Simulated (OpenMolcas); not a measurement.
# AlH2F (SMILES [F][AlH2]), step by step

Aim: the energy (UHF/STO-3G), then the energy (CASSCF(2,2)/STO-3G), then the energy (CASPT2(2,2)/STO-3G), then the energy (NEVPT2(2,2)/STO-3G), then a single-point energy (MRCI(2,2)/STO-3G) of AlH2F. 

The calculation is run with OpenMolcas 26.06.

### Step 1. Starting point

AlH2F has 4 atoms, charge 0, and is taken as a singlet. As SMILES, `[F][AlH2]`. The F1–Al2 distance was set to 2.872 Å, away from the relaxed value. At this shape the atoms don't form one bonded unit as the SMILES string has it.

Bond lengths: Al2–H3 1.528 Å, Al2–H4 1.528 Å. Angles: H3–Al2–H4 121.7°.

### Step 2. The energy at UHF/STO-3G (run 1)

The input, step1.input:

```
&GATEWAY
BasLib
$CurrDir
Coord
4
angstrom
F       -0.612407      -0.026463       2.767195
Al       0.008310       0.000330      -0.037310
H       -0.387000      -1.197700      -0.898540
H        0.725070       1.212360      -0.629380
Basis
STO-3G
Group
NoSym
&SEWARD
&SCF
UHF
Scramble
0.25
PrOrbitals
1 1
```

The basis set STO-3G is read from a file made from the Basis Set Exchange's data (not shown).

Run with:

```
$ export MOLCAS_MEM=1860
$ pymolcas step1.input > step1.log
```

Output:

```text
--- Start Module: gateway ---
[...]
--- Stop Module: gateway /rc=_RC_ALL_IS_WELL_ ---
--- Start Module: seward ---
[...]
      Basis functions           16
--- Stop Module: seward /rc=_RC_ALL_IS_WELL_ ---
--- Start Module: scf ---
[...]
       Convergence after  24 Iterations
[...]
::    Total SCF energy                               -338.0673608538
[...]
      Total spin, S                                     0.5992831495
[...]
      Total electronic charge=   24.000000
      Total            charge=   -0.000000
[...]
      Dipole Moment (debye):
      Origin of the operator (angstrom)=   -0.2306   -0.0100    1.0423
                   X= -2.5448E-01               Y= -1.1171E-02               Z=  1.1519E+00           Total=  1.1797E+00
      Quadrupole Moment (debye*angstrom):
[...]
--- Stop Module: scf /rc=_RC_ALL_IS_WELL_ ---
[...]
```

It took 2 s on 1 thread of Intel Xeon Platinum 8488C (Sapphire Rapids), shared host; peak memory 0.37 GiB.

### Step 3. The energy at CASSCF(2,2)/STO-3G (run 2)

The input, step2.inp:

```
&GATEWAY
BasLib
$CurrDir
Coord
4
angstrom
F       -0.612407      -0.026463       2.767195
Al       0.008310       0.000330      -0.037310
H       -0.387000      -1.197700      -0.898540
H        0.725070       1.212360      -0.629380
Basis
STO-3G
Group
NoSym
&SEWARD
&RASSCF
FileOrb
$CurrDir/step1.UnaOrb
Spin
1
Nactel
2 0 0
Inactive
11
Ras2
2
OrbListing
Nothing
OrbAppear
Compact
```

The basis set STO-3G is read from a file made from the Basis Set Exchange's data (not shown).

Run with:

```
$ export MOLCAS_MEM=1860
$ pymolcas step2.inp > step2.log
```

Output:

```text
--- Start Module: gateway ---
[...]
--- Stop Module: gateway /rc=_RC_ALL_IS_WELL_ ---
--- Start Module: seward ---
[...]
      Basis functions           16
--- Stop Module: seward /rc=_RC_ALL_IS_WELL_ ---
--- Start Module: rasscf ---
[...]
      Number of active orbitals                  2
[...]
      Spin quantum number                      0.0
[...]
      Active orbitals                            2
[...]
      Number of CSFs                             3
[...]
      Number of root(s) required                 1
[...]
      Convergence after  8 iterations
[...]
      printout of CI-coefficients larger than  0.05 for root  1
      energy=    -338.075275
      conf/sym  11     Coeff  Weight
             1  20  -0.83384 0.69530
             3  02   0.55200 0.30470
      Natural orbitals and occupation numbers for root  1
      sym 1:   1.390594   0.609406
      ************************************************************************************************************************
      *                                                    Final results                                                     *
[...]
::    RASSCF root number  1 Total energy:   -338.07527492
[...]
      Total electronic charge=   24.000000
      Total            charge=   -0.000000
[...]
      Dipole Moment (debye):
      Origin of the operator (angstrom)=   -0.2306   -0.0100    1.0423
                   X= -2.0872E-01               Y= -9.2010E-03               Z=  9.4470E-01           Total=  9.6753E-01
      Quadrupole Moment (debye*angstrom):
[...]
--- Stop Module: rasscf /rc=_RC_ALL_IS_WELL_ ---
[...]
```

Run time: 1.8 s. Hardware: 1 thread of Intel Xeon Platinum 8488C (Sapphire Rapids), shared host; peak memory 0.37 GiB.

### Step 4. The energy at CASPT2(2,2)/STO-3G (run 3)

The input, step3.input:

```
&GATEWAY
BasLib = $CurrDir
Coord
4
angstrom
F       -0.612407      -0.026463       2.767195
Al       0.008310       0.000330      -0.037310
H       -0.387000      -1.197700      -0.898540
H        0.725070       1.212360      -0.629380
Basis = STO-3G
Group = NoSym
&SEWARD
&RASSCF
FileOrb = $CurrDir/step2.RasOrb
Spin = 1
Nactel = 2 0 0
Inactive = 11
Ras2 = 2
OrbListing = Nothing
OrbAppear = Compact
&CASPT2
Imaginary = 0.1
Frozen = 6
```

The basis set STO-3G is read from a file made from the Basis Set Exchange's data (not shown).

Run with:

```
$ export MOLCAS_MEM=1860
$ pymolcas step3.input > step3.log
```

Output:

```text
--- Start Module: gateway ---
[...]
--- Stop Module: gateway /rc=_RC_ALL_IS_WELL_ ---
[...]
      Basis functions           16
[...]
--- Start Module: rasscf ---
[...]
      Number of active orbitals                  2
[...]
      Spin quantum number                      0.0
[...]
      Active orbitals                            2
[...]
      Number of CSFs                             3
[...]
      Number of root(s) required                 1
[...]
      Convergence after  4 iterations
[...]
      printout of CI-coefficients larger than  0.05 for root  1
      energy=    -338.075275
      conf/sym  11     Coeff  Weight
             1  20  -0.83385 0.69530
             3  02   0.55199 0.30470
      Natural orbitals and occupation numbers for root  1
      sym 1:   1.390604   0.609396
      ************************************************************************************************************************
      *                                                    Final results                                                     *
[...]
::    RASSCF root number  1 Total energy:   -338.07527493
[...]
      Total electronic charge=   24.000000
      Total            charge=   -0.000000
[...]
      Dipole Moment (debye):
      Origin of the operator (angstrom)=   -0.2306   -0.0100    1.0423
                   X= -2.0863E-01               Y= -9.1803E-03               Z=  9.4413E-01           Total=  9.6695E-01
      Quadrupole Moment (debye*angstrom):
[...]
--- Stop Module: rasscf /rc=_RC_ALL_IS_WELL_ ---
--- Start Module: caspt2 ---
[...]
      E2 (Variational):          -0.0236994898
      Total energy:            -338.0989744246
[...]
      Reference weight:           0.98716
[...]
::    CASPT2 Root  1     Total energy:   -338.09897442
[...]
--- Stop Module: caspt2 /rc=_RC_ALL_IS_WELL_ ---
[...]
```

Wall time 1.9 s (1 thread of Intel Xeon Platinum 8488C (Sapphire Rapids), shared host); peak memory 0.37 GiB.

### Step 5. A single-point energy at NEVPT2(2,2)/STO-3G (run 4)

The input, step4.inp:

```
* AlFH2 NEVPT2
&GATEWAY
BASLIB=$CurrDir
COORD
4
angstrom
F       -0.612407      -0.026463       2.767195
Al       0.008310       0.000330      -0.037310
H       -0.387000      -1.197700      -0.898540
H        0.725070       1.212360      -0.629380
BASIS=STO-3G
GROUP=NoSym
&SEWARD
&RASSCF
FILEORB=$CurrDir/step2.RasOrb
SPIN=1
NACTEL=2 0 0
INACTIVE=11
RAS2=2
ORBLISTING=Nothing
ORBAPPEAR=Compact
&CASPT2
SC-NEVPT2
FROZEN=6
```

The basis set STO-3G is read from a file made from the Basis Set Exchange's data (not shown).

Run with:

```
$ export MOLCAS_MEM=1860
$ pymolcas step4.inp > step4.log
```

Output:

```text
--- Start Module: gateway ---
[...]
--- Stop Module: gateway /rc=_RC_ALL_IS_WELL_ ---
[...]
      Basis functions           16
[...]
--- Start Module: rasscf ---
[...]
      Number of active orbitals                  2
[...]
      Spin quantum number                      0.0
[...]
      Active orbitals                            2
[...]
      Number of CSFs                             3
[...]
      Number of root(s) required                 1
[...]
      Convergence after  4 iterations
[...]
      printout of CI-coefficients larger than  0.05 for root  1
      energy=    -338.075275
      conf/sym  11     Coeff  Weight
             1  20  -0.83385 0.69530
             3  02   0.55199 0.30470
      Natural orbitals and occupation numbers for root  1
      sym 1:   1.390604   0.609396
      ************************************************************************************************************************
      *                                                    Final results                                                     *
[...]
::    RASSCF root number  1 Total energy:   -338.07527493
[...]
      Total electronic charge=   24.000000
      Total            charge=   -0.000000
[...]
      Dipole Moment (debye):
      Origin of the operator (angstrom)=   -0.2306   -0.0100    1.0423
                   X= -2.0863E-01               Y= -9.1803E-03               Z=  9.4413E-01           Total=  9.6695E-01
      Quadrupole Moment (debye*angstrom):
[...]
--- Stop Module: rasscf /rc=_RC_ALL_IS_WELL_ ---
--- Start Module: caspt2 ---
[...]
      E2 (Variational):          -0.0229351208
[...]
      E2 (Variational):          -0.0229273036
      Total energy:            -338.0982022384
[...]
      Reference weight:           0.98804
[...]
::    SC-NEVPT2 Root  1     Total energy:   -338.09820224
[...]
--- Stop Module: caspt2 /rc=_RC_ALL_IS_WELL_ ---
[...]
```

It took 1.9 s on 1 thread of Intel Xeon Platinum 8488C (Sapphire Rapids), shared host; peak memory 0.37 GiB.

### Step 6. The energy at MRCI(2,2)/STO-3G (run 5)

The input, step5.inp:

```
&GATEWAY
BasLib = $CurrDir
Coord
4
angstrom
F       -0.612407      -0.026463       2.767195
Al       0.008310       0.000330      -0.037310
H       -0.387000      -1.197700      -0.898540
H        0.725070       1.212360      -0.629380
Basis = STO-3G
Group = NoSym
&SEWARD
&RASSCF
FileOrb = $CurrDir/step2.RasOrb
Spin = 1
Nactel = 2 0 0
Inactive = 11
Ras2 = 2
OrbListing = Nothing
OrbAppear = Compact
&MOTRA
LumOrb
Frozen = 6
&GUGA
Electrons = 12
Spin = 1
Inactive = 5
Active = 2
CIAll = 1
&MRCI
SDCI
```

The basis set STO-3G is read from a file made from the Basis Set Exchange's data (not shown).

Run with:

```
$ export MOLCAS_MEM=1860
$ pymolcas step5.inp > step5.log
```

Output:

```text
--- Start Module: gateway ---
[...]
--- Stop Module: gateway /rc=_RC_ALL_IS_WELL_ ---
[...]
      Basis functions           16
[...]
      Number of active orbitals                  2
[...]
      Spin quantum number                      0.0
[...]
      Active orbitals                            2
[...]
      Number of CSFs                             3
[...]
      Number of root(s) required                 1
[...]
      Convergence after  4 iterations
[...]
      printout of CI-coefficients larger than  0.05 for root  1
      energy=    -338.075275
      conf/sym  11     Coeff  Weight
             1  20  -0.83385 0.69530
             3  02   0.55199 0.30470
      Natural orbitals and occupation numbers for root  1
      sym 1:   1.390604   0.609396
      ************************************************************************************************************************
      *                                                    Final results                                                     *
[...]
::    RASSCF root number  1 Total energy:   -338.07527493
[...]
      Dipole Moment (debye):
      Origin of the operator (angstrom)=   -0.2306   -0.0100    1.0423
                   X= -2.0863E-01               Y= -9.1803E-03               Z=  9.4413E-01           Total=  9.6695E-01
      Quadrupole Moment (debye*angstrom):
[...]
--- Start Module: guga ---
[...]
--- Stop Module: guga /rc=_RC_ALL_IS_WELL_ ---
[...]
       (But an ACPF correction will be computed)
       USE THE DEFAULT ACPF G-VALUE GFAC=  0.16666666666666666
[...]
                      CI ENERGY:  -338.11091017
[...]
                ACPF CORRECTION:    -0.00093195
[...]
      Total electronic charge=   24.000000
      Total            charge=   -0.000000
[...]
     ACPF CORRECTION:     -0.00093195
[...]
  CI State   1     Total energy:   -338.11091017     QDav:     -0.00112422     QACPF:     -0.00093195
[...]
```

Run time: 1.8 s. Hardware: 1 thread of Intel Xeon Platinum 8488C (Sapphire Rapids), shared host; peak memory 0.37 GiB.

### Step 7. Outcome

| quantity | value |
| --- | --- |
| run 1, UHF/STO-3G: total energy | -338.06736 Eh |
| run 1, UHF/STO-3G: dipole moment | 1.18 D |
| run 1, UHF/STO-3G: HOMO energy | -4.29 eV |
| run 1, UHF/STO-3G: LUMO energy | 8.37 eV |
| run 1, UHF/STO-3G: HOMO–LUMO gap | 12.66 eV |
| run 1, UHF/STO-3G: ⟨S²⟩ | 0.958 |
| run 2, CASSCF(2,2)/STO-3G: total energy | -338.07527 Eh |
| run 2, CASSCF(2,2)/STO-3G: dipole moment (CASSCF density) | 0.97 D |
| run 3, CASPT2(2,2)/STO-3G: total energy | -338.09897 Eh |
| run 3, CASPT2(2,2)/STO-3G: dipole moment (CASSCF density) | 0.97 D |
| run 4, NEVPT2(2,2)/STO-3G: total energy | -338.09820 Eh |
| run 4, NEVPT2(2,2)/STO-3G: dipole moment (CASSCF density) | 0.97 D |
| run 5, MRCI(2,2)/STO-3G: total energy | -338.11091 Eh |
| run 5, MRCI(2,2)/STO-3G: dipole moment (CASSCF density) | 0.97 D |

In words: ⟨S²⟩ (run 1, UHF/STO-3G) is 0.96 where a pure singlet has 0.00: the reference is spin-contaminated. Mulliken charges (run 2, CASSCF(2,2)/STO-3G) run from -0.30 on H3 to +0.63 on Al2. Mulliken charges (run 5, MRCI(2,2)/STO-3G) of the CASSCF density run from -0.30 on H3 to +0.63 on Al2.
